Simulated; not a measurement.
**C₂H₄B−: geometry optimisation**

Aim: relax C₂H₄B− at this level.

Program: an electronic-structure code. Level of theory: RKS PBE0-D4/def2-SVPD. These are calculated values, not measurements.

## Step 1: Where the work starts

7 atoms, charge -1, spin multiplicity 1.

Atoms are counted from 1 here; the program's logs count them from 0.

Bond lengths: C1–B2 1.341 Å, C1–H4 1.087 Å, B2–C3 1.576 Å, C3–H5 1.115 Å, C3–H6 1.115 Å, C3–H7 1.115 Å. Angles: B2–C1–H4 179.9°, C1–B2–C3 180.0°, B2–C3–H5 112.7°, B2–C3–H6 112.7°, B2–C3–H7 112.7°, H5–C3–H6 106.1°, H5–C3–H7 106.1°, H6–C3–H7 106.1°.

Geometry (Å):

```
C    -1.54299   -1.05115   -0.27812
B    -0.44641   -0.30453   -0.08038
C     0.84159    0.57357    0.15169
H    -2.43115   -1.65732   -0.43818
H     1.06355    1.24705   -0.70863
H     0.75669    1.23337    1.04637
H     1.75871   -0.04100    0.30726
```

## Step 2: Relaxation

input.yaml reads:

```yaml
crystal:
  periodic: [false, false, false]
  atoms:
    - { symbol: C, position_ang: [-1.542988, -1.051149, -0.278121] }
    - { symbol: B, position_ang: [-0.44641, -0.304531, -0.080381] }
    - { symbol: C, position_ang: [0.841593, 0.57357, 0.151688] }
    - { symbol: H, position_ang: [-2.431148, -1.657318, -0.438178] }
    - { symbol: H, position_ang: [1.06355, 1.247054, -0.708633] }
    - { symbol: H, position_ang: [0.756692, 1.23337, 1.04637] }
    - { symbol: H, position_ang: [1.758711, -0.040996, 0.307255] }
total_charge: -1
basis:
  gaussian: { orbitals: def2-SVPD }
hamiltonian:
  xc: pbe0
  dispersion: d4
output:
  forces: true
relax:
  f_tol: 0.003
  max_steps: 120
```

Command:

```
$ dft run input.yaml --threads 1 --pin off --max-ram 2560MiB --backend cpu --events-out ev --progress --plain --runs-dir out
```

Log (excerpt; [...] marks lines left out):

```text
Warning: RAYON_NUM_THREADS=1 ignored (pool sized by the plan → 1); use --threads N
[...]
Functional definition: PBE0
[...]
753 factors; their error is unknown
[...]
mean field -2808.11182341 eV, -103.1962061037 hartree, gradient 3.9e-5 eV, S^2 0.000000; 0 other end points of the search recorded, 0 dependent functions left out
[...]
reference -2808.11185320 eV, -103.1962071985 hartree; 11, 11 occupied and 81, 81 virtual orbitals, 753 factors
relax step   1: F+E_penalty+E_count = -2808.20530157 eV  Δ(F+E_penalty+E_count) = +0.000e0 eV  max|allowed force component| = 4.608e-1 eV/Å  Δτ_max = 0.0000 Å  (25 SCF iters, accepted)
[...]
relax step   5: F+E_penalty+E_count = -2808.21414214 eV  Δ(F+E_penalty+E_count) = -1.655e-8 eV  max|allowed force component| = 6.630e-3 eV/Å  Δτ_max = 0.0003 Å  (20 SCF iters, accepted)
[...]
relax step   6: F+E_penalty+E_count = -2808.21414311 eV  Δ(F+E_penalty+E_count) = -9.717e-7 eV  max|allowed force component| = 5.551e-4 eV/Å  Δτ_max = 0.0002 Å  (19 SCF iters, accepted)
753 factors; their error is unknown
mean field -2808.12047272 eV, -103.1965239599 hartree, gradient 2.2e-5 eV, S^2 0.000000; 1 other end points of the search recorded, 0 dependent functions left out
[...]
reference -2808.12050276 eV, -103.1965250639 hartree; 11, 11 occupied and 81, 81 virtual orbitals, 753 factors
Total energy: -2808.21417315 eV, -103.1999673872 hartree
Atom 0 at    -1.533004    -1.044703    -0.276302 Å, force     0.000514    -0.000383     0.000159 eV/Å
Atom 1 at    -0.445141    -0.303519    -0.080217 Å, force     0.000074     0.000555    -0.000040 eV/Å
Atom 2 at     0.840502     0.572861     0.151480 Å, force    -0.000398    -0.000371    -0.000061 eV/Å
Atom 3 at    -2.415522    -1.646496    -0.435329 Å, force    -0.000241     0.000167    -0.000070 eV/Å
Atom 4 at     1.055799     1.238618    -0.704578 Å, force     0.000026    -0.000002     0.000040 eV/Å
Atom 5 at     0.750728     1.224972     1.039801 Å, force     0.000034    -0.000001    -0.000027 eV/Å
Atom 6 at     1.746637    -0.041734     0.305145 Å, force    -0.000008     0.000035    -0.000001 eV/Å
Dipole moment:     0.739507     0.503949     0.133287 e Å
```

It took 30 s on 1 thread of Intel Xeon at 2.50GHz (Skylake/Cascade Lake), shared host; peak memory 0.15 GiB.

Step by step:

```tsv
step	energy from step 1 (eV)	largest force component (eV/Å)
1	0.0000	0.4608
2	-0.0083	0.0921
3	-0.0088	0.0147
4	-0.0088	0.0052
5	-0.0088	0.0066
6	-0.0088	0.0006
```

Bonds that changed most:

```tsv
bond	before (Å)	after (Å)	change (Å)
C1–B2	1.341	1.331	-0.010
C3–H6	1.115	1.106	-0.009
C3–H5	1.115	1.106	-0.009
C3–H7	1.115	1.106	-0.009
C1–H4	1.087	1.080	-0.007
B2–C3	1.576	1.573	-0.003
```

## Step 3: What came out

| quantity | value |
| --- | --- |
| energy gained | 0.0088 eV |
| root mean square move | 0.012 Å |

In words: Bond lengths: C1–B2 1.331 Å, C1–H4 1.080 Å, B2–C3 1.573 Å, C3–H5 1.106 Å, C3–H6 1.106 Å, C3–H7 1.106 Å. Angles: B2–C1–H4 180.0°, C1–B2–C3 180.0°, B2–C3–H5 112.4°, B2–C3–H6 112.4°, B2–C3–H7 112.4°, H5–C3–H6 106.4°, H5–C3–H7 106.4°, H6–C3–H7 106.4°. No frequencies were computed here.
